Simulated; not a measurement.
**fcc Rh**

Level of theory: PBE (plane waves, PAW).

Run with plane-wave cutoff 500 eV, 8×20×1 k mesh (along the axes of the cell as run), Fermi–Dirac smearing 0.1 eV, scalar-relativistic PAW data made under PBE.

Cell: relaxed at this level.

| Item | Result |
|---|---|
| surface energy of the (211) face | 2.37 J/m² |
| work function of the (211) face | 4.86 eV |

The slab of 24 atoms is relaxed and unreconstructed.

Computed values are for the static lattice.

It cost around 90 core-minutes (rough) of CPU time.
